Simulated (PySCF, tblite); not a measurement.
# C3H6N2: diradical character, part 3 of 4

tblite 0.8.0 and PySCF 2.14.0. Atoms count from 0. Earlier steps stand in the parts before.

## Step 14: Diradical character: CASSCF and SC-NEVPT2/def2-SVP (4,4), geometry of multiplicity 1

The job: settings as JSON, then the geometry in Å.

```
{"job": {"kind": "cas", "basis": "def2-SVP", "active": "natural", "max": 8}, "charge": 0, "high_spin_multiplicity": 3}
C     -1.228068     1.294809    -0.107925
C     -0.278565     0.316163     0.242777
N      0.983064     0.530221    -0.344520
N      1.751892    -0.540178    -0.337173
C     -0.569687    -0.739229     1.081503
H     -2.253580     1.238706     0.259994
H     -0.934435     2.115871    -0.763055
H      1.318670    -1.468848    -0.331041
H      2.604293    -0.449494    -0.877999
H     -1.576856    -0.855142     1.483374
H      0.194121    -1.437537     1.427136
```

With the program's defaults for keys left out, this is: CASSCF and SC-NEVPT2/def2-SVP spin states, gas phase.

The log of the run:

```text
start orbitals: natural orbitals of the high-spin HF determinant (converged)
active space: 4 electrons in 4 orbitals, 17 closed; orbitals optimised for multiplicities 3 1
macro   0  E = -225.7248626642  dE =  0.000e+00  |g| = 5.817e-02
macro   1  E = -225.7259731453  dE = -1.110e-03  |g| = 1.733e-02
macro   2  E = -225.7261164085  dE = -1.433e-04  |g| = 6.741e-03
macro   3  E = -225.7261405015  dE = -2.409e-05  |g| = 4.430e-03
macro   4  E = -225.7261577513  dE = -1.725e-05  |g| = 2.690e-03
macro   5  E = -225.7261604746  dE = -2.723e-06  |g| = 1.588e-03
macro   6  E = -225.7261615206  dE = -1.046e-06  |g| = 8.476e-04
macro   7  E = -225.7261617869  dE = -2.663e-07  |g| = 4.666e-04
macro   8  E = -225.7261618901  dE = -1.032e-07  |g| = 2.774e-04
macro   9  E = -225.7261619132  dE = -2.307e-08  |g| = 1.140e-04
CASSCF converged, mean energy = -225.7261619132
2S+1 = 3  root 0  E(CAS) = -225.73628169  E(NEVPT2) = -226.41689661  occupations 1.912 1.001 1.000 0.087
2S+1 = 3  root 1  E(CAS) = -225.57916094  E(NEVPT2) = -226.25993814  occupations 1.325 1.259 0.991 0.425
2S+1 = 1  root 0  E(CAS) = -225.71604214  E(NEVPT2) = -226.39715788  occupations 1.919 1.169 0.832 0.081
2S+1 = 1  root 1  E(CAS) = -225.66550811  E(NEVPT2) = -226.36234914  occupations 1.872 1.111 0.903 0.114
2S+1 = 1  root 2  E(CAS) = -225.49011405  E(NEVPT2) = -226.32183268  occupations 1.884 1.127 0.918 0.071
D(spin-spin) = -0.0383 cm-1, E/D = 0.197
D(spin-orbit) = 0.0002 cm-1, D(total) = -0.0381 cm-1, E/D = 0.197
```

Run time: 2.2 s. Hardware: 1 thread of Arm Neoverse V1, shared host; peak memory 0.44 GiB.

In short:

```
                   quantity          value
                 J (CASSCF)      2221 cm⁻¹
                 J (NEVPT2)      2166 cm⁻¹
low less high spin (NEVPT2)  12.4 kcal/mol
         diradical index y0           0.83
               zero-field D    -0.038 cm⁻¹
```

## Step 15: Diradical character: HF/def2-SVP, geometry of multiplicity 1

Settings changed since step 14:

```diff
@@ -1,2 +1,2 @@
-{"job": {"kind": "cas", "basis": "def2-SVP", "active": "natural", "max": 8}, "charge": 0, "high_spin_multiplicity": 3}
+{"job": {"kind": "bs", "xc": "HF", "basis": "def2-SVP", "rks": true, "grid": 1}, "charge": 0, "high_spin_multiplicity": 3}
 C     -1.228068     1.294809    -0.107925
```

Method: HF/def2-SVP high-spin, broken-symmetry and restricted single points, gas phase.

The log of the run:

```text
high-spin state, multiplicity 3
final grid: 87840 points
cycle   1  E = -225.6244157021  dE =  8.458e-01  |g| = 3.332e-01  |ddm| = 2.435e+00
cycle   2  E = -225.7055186531  dE = -8.110e-02  |g| = 1.399e-01  |ddm| = 4.934e-01
cycle   3  E = -225.7205237411  dE = -1.501e-02  |g| = 6.697e-02  |ddm| = 1.903e-01
cycle   4  E = -225.7272531804  dE = -6.729e-03  |g| = 3.709e-02  |ddm| = 1.139e-01
cycle   5  E = -225.7304632141  dE = -3.210e-03  |g| = 2.028e-02  |ddm| = 9.057e-02
cycle   6  E = -225.7317077268  dE = -1.245e-03  |g| = 8.148e-03  |ddm| = 7.166e-02
cycle   7  E = -225.7318557181  dE = -1.480e-04  |g| = 3.647e-03  |ddm| = 2.371e-02
cycle   8  E = -225.7318888378  dE = -3.312e-05  |g| = 1.684e-03  |ddm| = 1.134e-02
cycle   9  E = -225.7318969637  dE = -8.126e-06  |g| = 7.987e-04  |ddm| = 5.895e-03
cycle  10  E = -225.7318989866  dE = -2.023e-06  |g| = 4.298e-04  |ddm| = 2.778e-03
cycle  11  E = -225.7318996299  dE = -6.433e-07  |g| = 2.373e-04  |ddm| = 1.601e-03
cycle  12  E = -225.7318998224  dE = -1.925e-07  |g| = 1.204e-04  |ddm| = 9.313e-04
cycle  13  E = -225.7318998735  dE = -5.108e-08  |g| = 5.783e-05  |ddm| = 4.976e-04
cycle  14  E = -225.7318998846  dE = -1.108e-08  |g| = 2.688e-05  |ddm| = 2.393e-04
cycle  15  E = -225.7318998864  dE = -1.853e-09  |g| = 1.298e-05  |ddm| = 9.755e-05
converged SCF energy = -225.7318998864

broken-symmetry state, M_S = 0, start: spins of the second site flipped
final grid: 40616 points
cycle   1  E = -225.6913925843  dE = -3.022e-02  |g| = 6.948e-02  |ddm| = 2.420e-01
cycle   2  E = -225.7005530069  dE = -9.160e-03  |g| = 4.174e-02  |ddm| = 1.331e-01
cycle   3  E = -225.7055626398  dE = -5.010e-03  |g| = 2.460e-02  |ddm| = 1.210e-01
cycle   4  E = -225.7072190608  dE = -1.656e-03  |g| = 1.572e-02  |ddm| = 7.053e-02
cycle   5  E = -225.7081737752  dE = -9.547e-04  |g| = 8.711e-03  |ddm| = 6.158e-02
cycle   6  E = -225.7085282753  dE = -3.545e-04  |g| = 5.812e-03  |ddm| = 3.806e-02
cycle   7  E = -225.7087115985  dE = -1.833e-04  |g| = 3.276e-03  |ddm| = 3.028e-02
cycle   8  E = -225.7087785088  dE = -6.691e-05  |g| = 1.745e-03  |ddm| = 1.928e-02
cycle   9  E = -225.7087968075  dE = -1.830e-05  |g| = 7.753e-04  |ddm| = 1.207e-02
cycle  10  E = -225.7087992723  dE = -2.465e-06  |g| = 3.474e-04  |ddm| = 4.260e-03
cycle  11  E = -225.7087996624  dE = -3.901e-07  |g| = 1.367e-04  |ddm| = 1.697e-03
cycle  12  E = -225.7087997076  dE = -4.518e-08  |g| = 7.614e-05  |ddm| = 4.508e-04
cycle  13  E = -225.7087997221  dE = -1.453e-08  |g| = 4.704e-05  |ddm| = 2.137e-04
cycle  14  E = -225.7087997302  dE = -8.083e-09  |g| = 2.688e-05  |ddm| = 1.867e-04
converged SCF energy = -225.7087997302

<S^2> high spin = 2.2078, broken symmetry = 1.1518
E(HS) - E(BS) = -5069.90 cm-1
J_noodleman = 5069.90 cm-1
J_unprojected = 2534.95 cm-1
J_yamaguchi = 4801.09 cm-1

restricted closed-shell singlet
final grid: 40616 points
cycle   1  E = -225.5222180691  dE = -5.061e-03  |g| = 5.584e-01  |ddm| = 1.115e+00
cycle   2  E = -225.5084918582  dE =  1.373e-02  |g| = 5.828e-01  |ddm| = 1.049e+00
cycle   3  E = -225.5950619589  dE = -8.657e-02  |g| = 7.351e-02  |ddm| = 6.104e-01
cycle   4  E = -225.5969736510  dE = -1.912e-03  |g| = 4.811e-02  |ddm| = 9.659e-02
cycle   5  E = -225.5989726019  dE = -1.999e-03  |g| = 3.872e-02  |ddm| = 1.366e-01
cycle   6  E = -225.6008003192  dE = -1.828e-03  |g| = 2.515e-02  |ddm| = 1.660e-01
cycle   7  E = -225.6020927401  dE = -1.292e-03  |g| = 1.208e-02  |ddm| = 1.971e-01
cycle   8  E = -225.6023871686  dE = -2.944e-04  |g| = 5.720e-03  |ddm| = 8.791e-02
cycle   9  E = -225.6024818696  dE = -9.470e-05  |g| = 2.086e-03  |ddm| = 7.548e-02
cycle  10  E = -225.6024854313  dE = -3.562e-06  |g| = 5.430e-04  |ddm| = 7.264e-03
cycle  11  E = -225.6024860034  dE = -5.721e-07  |g| = 3.476e-04  |ddm| = 2.860e-03
cycle  12  E = -225.6024862680  dE = -2.647e-07  |g| = 2.267e-04  |ddm| = 4.476e-03
cycle  13  E = -225.6024863124  dE = -4.435e-08  |g| = 1.434e-04  |ddm| = 1.262e-03
cycle  14  E = -225.6024863234  dE = -1.102e-08  |g| = 3.269e-05  |ddm| = 4.873e-04
cycle  15  E = -225.6024863251  dE = -1.667e-09  |g| = 1.433e-05  |ddm| = 1.563e-04
converged SCF energy = -225.6024863251
```

It took 2.3 s on 1 thread of Arm Neoverse V1, shared host; peak memory 0.44 GiB.

The high-spin determinant is itself spin-contaminated (⟨S²⟩ 2.21 against 2.00), which the projection doesn't allow for.

Key values:

| quantity | value |
| --- | --- |
| J (Yamaguchi) | 4801 cm⁻¹ |
| low less high spin, projected | 30.3 kcal/mol |
| closed shell less high spin (no spin gap: the broken-symmetry state lies far lower) | 81.2 kcal/mol |

## Step 16: Diradical character: PBE0/def2-SVP, geometry of multiplicity 1

Settings changed since step 15:

```diff
@@ -1,2 +1,2 @@
-{"job": {"kind": "bs", "xc": "HF", "basis": "def2-SVP", "rks": true, "grid": 1}, "charge": 0, "high_spin_multiplicity": 3}
+{"job": {"kind": "bs", "xc": "PBE0", "basis": "def2-SVP", "rks": true, "grid": 1}, "charge": 0, "high_spin_multiplicity": 3}
 C     -1.228068     1.294809    -0.107925
```

Method: PBE0/def2-SVP high-spin, broken-symmetry and restricted single points, gas phase.

The log of the run:

```text
high-spin state, multiplicity 3
final grid: 40616 points
cycle   1  E = -226.8699313304  dE = -2.419e-02  |g| = 6.386e-02  |ddm| = 4.533e-01
cycle   2  E = -226.8717533811  dE = -1.822e-03  |g| = 5.870e-02  |ddm| = 1.647e-01
cycle   3  E = -226.8737841834  dE = -2.031e-03  |g| = 1.679e-02  |ddm| = 7.904e-02
cycle   4  E = -226.8740247809  dE = -2.406e-04  |g| = 1.117e-02  |ddm| = 3.066e-02
cycle   5  E = -226.8741402482  dE = -1.155e-04  |g| = 2.508e-03  |ddm| = 2.153e-02
cycle   6  E = -226.8741439680  dE = -3.720e-06  |g| = 1.265e-03  |ddm| = 3.918e-03
cycle   7  E = -226.8741450742  dE = -1.106e-06  |g| = 2.853e-04  |ddm| = 2.268e-03
cycle   8  E = -226.8741451630  dE = -8.885e-08  |g| = 1.822e-04  |ddm| = 6.812e-04
cycle   9  E = -226.8741451911  dE = -2.810e-08  |g| = 5.994e-05  |ddm| = 3.501e-04
cycle  10  E = -226.8741451962  dE = -5.065e-09  |g| = 1.847e-05  |ddm| = 1.557e-04
converged SCF energy = -226.8741451962

broken-symmetry state, M_S = 0, start: spins of the second site flipped
final grid: 40616 points
cycle   1  E = -226.8602083492  dE = -9.083e-03  |g| = 5.932e-02  |ddm| = 2.477e-01
cycle   2  E = -226.8552055304  dE =  5.003e-03  |g| = 1.138e-01  |ddm| = 2.131e-01
cycle   3  E = -226.8631032896  dE = -7.898e-03  |g| = 1.171e-02  |ddm| = 1.371e-01
cycle   4  E = -226.8632312128  dE = -1.279e-04  |g| = 1.136e-02  |ddm| = 2.711e-02
cycle   5  E = -226.8633232640  dE = -9.205e-05  |g| = 2.029e-03  |ddm| = 1.690e-02
cycle   6  E = -226.8633391427  dE = -1.588e-05  |g| = 1.709e-03  |ddm| = 9.647e-03
cycle   7  E = -226.8633475933  dE = -8.451e-06  |g| = 1.052e-03  |ddm| = 7.066e-03
cycle   8  E = -226.8633522519  dE = -4.659e-06  |g| = 6.048e-04  |ddm| = 5.740e-03
cycle   9  E = -226.8633553164  dE = -3.065e-06  |g| = 3.026e-04  |ddm| = 6.244e-03
cycle  10  E = -226.8633560851  dE = -7.687e-07  |g| = 1.965e-04  |ddm| = 3.337e-03
cycle  11  E = -226.8633562912  dE = -2.061e-07  |g| = 4.164e-05  |ddm| = 2.465e-03
cycle  12  E = -226.8633562933  dE = -2.176e-09  |g| = 2.838e-05  |ddm| = 1.759e-04
converged SCF energy = -226.8633562933

<S^2> high spin = 2.0419, broken symmetry = 0.9814
E(HS) - E(BS) = -2367.89 cm-1
J_noodleman = 2367.89 cm-1
J_unprojected = 1183.95 cm-1
J_yamaguchi = 2232.61 cm-1

restricted closed-shell singlet
final grid: 40616 points
cycle   1  E = -226.0517666905  dE =  6.981e-01  |g| = 1.583e+00  |ddm| = 2.419e+00
cycle   2  E = -218.4983340981  dE =  7.553e+00  |g| = 4.398e+00  |ddm| = 1.183e+01
cycle   3  E = -226.6774623759  dE = -8.179e+00  |g| = 7.647e-01  |ddm| = 1.151e+01
cycle   4  E = -226.5780704784  dE =  9.939e-02  |g| = 8.551e-01  |ddm| = 1.515e+00
cycle   5  E = -226.8028128843  dE = -2.247e-01  |g| = 2.612e-01  |ddm| = 1.500e+00
cycle   6  E = -226.8145138877  dE = -1.170e-02  |g| = 1.850e-01  |ddm| = 4.318e-01
cycle   7  E = -226.8156085015  dE = -1.095e-03  |g| = 1.788e-01  |ddm| = 5.377e-01
cycle   8  E = -226.8235885427  dE = -7.980e-03  |g| = 7.759e-02  |ddm| = 1.402e-01
cycle   9  E = -226.8251589646  dE = -1.570e-03  |g| = 2.919e-02  |ddm| = 5.757e-02
cycle  10  E = -226.8252912064  dE = -1.322e-04  |g| = 1.873e-02  |ddm| = 1.126e-02
cycle  11  E = -226.8253840886  dE = -9.288e-05  |g| = 6.262e-03  |ddm| = 1.339e-02
cycle  12  E = -226.8253947023  dE = -1.061e-05  |g| = 1.988e-03  |ddm| = 8.787e-03
cycle  13  E = -226.8253957953  dE = -1.093e-06  |g| = 4.979e-04  |ddm| = 2.719e-03
cycle  14  E = -226.8253958702  dE = -7.492e-08  |g| = 6.103e-05  |ddm| = 6.187e-04
cycle  15  E = -226.8253958712  dE = -1.017e-09  |g| = 2.243e-05  |ddm| = 1.138e-04
converged SCF energy = -226.8253958712
```

Run time: 9.8 s. Hardware: 1 thread of Arm Neoverse V1, shared host; peak memory 0.44 GiB.

From this job:

```
                                                                           quantity          value
                                                                      J (Yamaguchi)      2233 cm⁻¹
                                                      low less high spin, projected  13.0 kcal/mol
closed shell less high spin (no spin gap: the broken-symmetry state lies far lower)  30.6 kcal/mol
```

## Step 17: Diradical character: CAM-B3LYP/def2-SVP, geometry of multiplicity 1

Settings changed since step 16:

```diff
@@ -1,2 +1,2 @@
-{"job": {"kind": "bs", "xc": "PBE0", "basis": "def2-SVP", "rks": true, "grid": 1}, "charge": 0, "high_spin_multiplicity": 3}
+{"job": {"kind": "bs", "xc": "CAM-B3LYP", "basis": "def2-SVP", "rks": true, "grid": 1}, "charge": 0, "high_spin_multiplicity": 3}
 C     -1.228068     1.294809    -0.107925
```

Method: CAM-B3LYP/def2-SVP high-spin, broken-symmetry and restricted single points, gas phase.

The log of the run:

```text
high-spin state, multiplicity 3
final grid: 40616 points
cycle   1  E = -227.0137101860  dE = -2.499e-02  |g| = 6.140e-02  |ddm| = 4.923e-01
cycle   2  E = -227.0167087579  dE = -2.999e-03  |g| = 4.292e-02  |ddm| = 1.507e-01
cycle   3  E = -227.0179516429  dE = -1.243e-03  |g| = 1.429e-02  |ddm| = 5.392e-02
cycle   4  E = -227.0183732438  dE = -4.216e-04  |g| = 9.254e-03  |ddm| = 4.384e-02
cycle   5  E = -227.0184539781  dE = -8.073e-05  |g| = 2.466e-03  |ddm| = 1.552e-02
cycle   6  E = -227.0184630641  dE = -9.086e-06  |g| = 1.300e-03  |ddm| = 7.040e-03
cycle   7  E = -227.0184646297  dE = -1.566e-06  |g| = 3.792e-04  |ddm| = 2.052e-03
cycle   8  E = -227.0184651338  dE = -5.041e-07  |g| = 1.466e-04  |ddm| = 1.646e-03
cycle   9  E = -227.0184652162  dE = -8.233e-08  |g| = 8.584e-05  |ddm| = 7.020e-04
cycle  10  E = -227.0184652278  dE = -1.158e-08  |g| = 3.404e-05  |ddm| = 2.361e-04
cycle  11  E = -227.0184652303  dE = -2.521e-09  |g| = 1.148e-05  |ddm| = 1.255e-04
converged SCF energy = -227.0184652303

broken-symmetry state, M_S = 0, start: spins of the second site flipped
final grid: 40616 points
cycle   1  E = -227.0032965772  dE = -9.964e-03  |g| = 3.991e-02  |ddm| = 1.799e-01
cycle   2  E = -227.0051465119  dE = -1.850e-03  |g| = 3.607e-02  |ddm| = 1.085e-01
cycle   3  E = -227.0060979843  dE = -9.515e-04  |g| = 1.493e-02  |ddm| = 4.744e-02
cycle   4  E = -227.0065528395  dE = -4.549e-04  |g| = 6.599e-03  |ddm| = 5.291e-02
cycle   5  E = -227.0065927351  dE = -3.990e-05  |g| = 2.469e-03  |ddm| = 9.550e-03
cycle   6  E = -227.0066195558  dE = -2.682e-05  |g| = 1.488e-03  |ddm| = 1.096e-02
cycle   7  E = -227.0066312490  dE = -1.169e-05  |g| = 1.015e-03  |ddm| = 7.135e-03
cycle   8  E = -227.0066399349  dE = -8.686e-06  |g| = 6.910e-04  |ddm| = 7.257e-03
cycle   9  E = -227.0066460554  dE = -6.121e-06  |g| = 3.856e-04  |ddm| = 8.329e-03
cycle  10  E = -227.0066478273  dE = -1.772e-06  |g| = 1.877e-04  |ddm| = 5.184e-03
cycle  11  E = -227.0066481115  dE = -2.842e-07  |g| = 8.778e-05  |ddm| = 2.150e-03
cycle  12  E = -227.0066481512  dE = -3.972e-08  |g| = 4.088e-05  |ddm| = 7.822e-04
cycle  13  E = -227.0066481556  dE = -4.386e-09  |g| = 2.770e-05  |ddm| = 3.633e-04
converged SCF energy = -227.0066481556

<S^2> high spin = 2.0483, broken symmetry = 0.9937
E(HS) - E(BS) = -2593.55 cm-1
J_noodleman = 2593.55 cm-1
J_unprojected = 1296.77 cm-1
J_yamaguchi = 2459.37 cm-1

restricted closed-shell singlet
final grid: 40616 points
cycle   1  E = -226.4328193238  dE =  4.621e-01  |g| = 1.377e+00  |ddm| = 2.076e+00
cycle   2  E = -223.8396618641  dE =  2.593e+00  |g| = 3.072e+00  |ddm| = 4.423e+00
cycle   3  E = -226.9258598088  dE = -3.086e+00  |g| = 3.340e-01  |ddm| = 3.737e+00
cycle   4  E = -226.9319193753  dE = -6.060e-03  |g| = 3.414e-01  |ddm| = 6.886e-01
cycle   5  E = -226.9566470409  dE = -2.473e-02  |g| = 1.377e-01  |ddm| = 2.546e-01
cycle   6  E = -226.9588560177  dE = -2.209e-03  |g| = 1.018e-01  |ddm| = 9.337e-02
cycle   7  E = -226.9611314715  dE = -2.275e-03  |g| = 4.945e-02  |ddm| = 7.565e-02
cycle   8  E = -226.9618716749  dE = -7.402e-04  |g| = 1.021e-02  |ddm| = 7.939e-02
cycle   9  E = -226.9619167848  dE = -4.511e-05  |g| = 4.735e-03  |ddm| = 1.642e-02
cycle  10  E = -226.9619383540  dE = -2.157e-05  |g| = 5.991e-03  |ddm| = 1.775e-02
cycle  11  E = -226.9619590301  dE = -2.068e-05  |g| = 2.307e-03  |ddm| = 1.979e-02
cycle  12  E = -226.9619619128  dE = -2.883e-06  |g| = 6.484e-04  |ddm| = 8.191e-03
cycle  13  E = -226.9619621011  dE = -1.882e-07  |g| = 1.311e-04  |ddm| = 2.418e-03
cycle  14  E = -226.9619621067  dE = -5.690e-09  |g| = 4.917e-05  |ddm| = 2.016e-04
converged SCF energy = -226.9619621067
```

It took 13 s on 1 thread of Arm Neoverse V1, shared host; peak memory 0.45 GiB.

In short:

| quantity | value |
| --- | --- |
| J (Yamaguchi) | 2459 cm⁻¹ |
| low less high spin, projected | 14.4 kcal/mol |
| closed shell less high spin (no spin gap: the broken-symmetry state lies far lower) | 35.5 kcal/mol |

## Step 18: Diradical character: HF/def2-SVP, X2C in dichloromethane, other SCF options, geometry of multiplicity 1

Settings changed since step 17:

```diff
@@ -1,2 +1,2 @@
-{"job": {"kind": "bs", "xc": "CAM-B3LYP", "basis": "def2-SVP", "rks": true, "grid": 1}, "charge": 0, "high_spin_multiplicity": 3}
+{"job": {"kind": "bs", "xc": "HF", "basis": "def2-SVP", "rks": true, "grid": 1, "x2c": true, "solvent": "dichloromethane", "scf": {"conv": 1e-06, "max_cycle": 94}}, "charge": 0, "high_spin_multiplicity": 3}
 C     -1.228068     1.294809    -0.107925
```

With the program's defaults for keys left out, this is: HF/def2-SVP high-spin, broken-symmetry and restricted single points, scalar X2C, IEF-PCM dichloromethane.

The log of the run:

```text
high-spin state, multiplicity 3
final grid: 40616 points
cycle   1  E = -225.7332306807  dE =  8.378e-01  |g| = 3.250e-01  |ddm| = 2.431e+00
cycle   2  E = -225.8113691370  dE = -7.814e-02  |g| = 1.318e-01  |ddm| = 4.739e-01
cycle   3  E = -225.8255192290  dE = -1.415e-02  |g| = 6.267e-02  |ddm| = 1.815e-01
cycle   4  E = -225.8317274905  dE = -6.208e-03  |g| = 3.535e-02  |ddm| = 1.129e-01
cycle   5  E = -225.8347392148  dE = -3.012e-03  |g| = 1.963e-02  |ddm| = 8.593e-02
cycle   6  E = -225.8359826021  dE = -1.243e-03  |g| = 8.267e-03  |ddm| = 7.146e-02
cycle   7  E = -225.8361452200  dE = -1.626e-04  |g| = 3.857e-03  |ddm| = 2.405e-02
cycle   8  E = -225.8361857132  dE = -4.049e-05  |g| = 1.865e-03  |ddm| = 1.218e-02
cycle   9  E = -225.8361961461  dE = -1.043e-05  |g| = 8.429e-04  |ddm| = 6.697e-03
cycle  10  E = -225.8361983794  dE = -2.233e-06  |g| = 4.114e-04  |ddm| = 2.993e-03
cycle  11  E = -225.8361989344  dE = -5.550e-07  |g| = 2.173e-04  |ddm| = 1.489e-03
converged SCF energy = -225.8361989344

broken-symmetry state, M_S = 0, start: spins of the second site flipped
final grid: 40616 points
cycle   1  E = -225.7958453930  dE = -2.977e-02  |g| = 6.886e-02  |ddm| = 2.412e-01
cycle   2  E = -225.8050597643  dE = -9.214e-03  |g| = 4.195e-02  |ddm| = 1.301e-01
cycle   3  E = -225.8105637919  dE = -5.504e-03  |g| = 2.279e-02  |ddm| = 1.342e-01
cycle   4  E = -225.8120910761  dE = -1.527e-03  |g| = 1.467e-02  |ddm| = 6.684e-02
cycle   5  E = -225.8129427389  dE = -8.517e-04  |g| = 7.187e-03  |ddm| = 6.253e-02
cycle   6  E = -225.8131751242  dE = -2.324e-04  |g| = 4.456e-03  |ddm| = 3.200e-02
cycle   7  E = -225.8132733661  dE = -9.824e-05  |g| = 2.485e-03  |ddm| = 2.010e-02
cycle   8  E = -225.8133193288  dE = -4.596e-05  |g| = 1.067e-03  |ddm| = 1.839e-02
cycle   9  E = -225.8133254555  dE = -6.127e-06  |g| = 5.275e-04  |ddm| = 6.737e-03
cycle  10  E = -225.8133262804  dE = -8.249e-07  |g| = 2.859e-04  |ddm| = 1.961e-03
converged SCF energy = -225.8133262804

<S^2> high spin = 2.2059, broken symmetry = 1.1532
E(HS) - E(BS) = -5019.97 cm-1
J_noodleman = 5019.97 cm-1
J_unprojected = 2509.98 cm-1
J_yamaguchi = 4768.63 cm-1

restricted closed-shell singlet
final grid: 40616 points
cycle   1  E = -225.6647308357  dE = -2.785e-02  |g| = 3.956e-01  |ddm| = 8.843e-01
cycle   2  E = -225.6749781739  dE = -1.025e-02  |g| = 3.213e-01  |ddm| = 6.149e-01
cycle   3  E = -225.7011587271  dE = -2.618e-02  |g| = 5.351e-02  |ddm| = 3.384e-01
cycle   4  E = -225.7026187243  dE = -1.460e-03  |g| = 4.100e-02  |ddm| = 7.451e-02
cycle   5  E = -225.7053354352  dE = -2.717e-03  |g| = 3.826e-02  |ddm| = 1.673e-01
cycle   6  E = -225.7089813166  dE = -3.646e-03  |g| = 3.001e-02  |ddm| = 2.654e-01
cycle   7  E = -225.7124937170  dE = -3.512e-03  |g| = 2.099e-02  |ddm| = 3.774e-01
cycle   8  E = -225.7130660706  dE = -5.724e-04  |g| = 1.627e-02  |ddm| = 9.338e-02
cycle   9  E = -225.7139044365  dE = -8.384e-04  |g| = 1.569e-02  |ddm| = 2.793e-01
cycle  10  E = -225.7139589893  dE = -5.455e-05  |g| = 3.263e-03  |ddm| = 3.027e-02
cycle  11  E = -225.7140031490  dE = -4.416e-05  |g| = 4.068e-03  |ddm| = 7.649e-02
cycle  12  E = -225.7140072289  dE = -4.080e-06  |g| = 2.036e-03  |ddm| = 1.251e-02
cycle  13  E = -225.7140085257  dE = -1.297e-06  |g| = 5.115e-04  |ddm| = 9.957e-03
cycle  14  E = -225.7140087167  dE = -1.910e-07  |g| = 8.946e-05  |ddm| = 2.884e-03
converged SCF energy = -225.7140087167
```

Wall time 4.6 s (1 thread of Arm Neoverse V1, shared host); peak memory 0.45 GiB.

The high-spin determinant is itself spin-contaminated (⟨S²⟩ 2.21 against 2.00), which the projection doesn't allow for.

In short:

| quantity | value |
| --- | --- |
| J (Yamaguchi) | 4769 cm⁻¹ |
| low less high spin, projected | 30.1 kcal/mol |
| closed shell less high spin (no spin gap: the broken-symmetry state lies far lower) | 76.7 kcal/mol |

(Continued in part 4 of 4.)
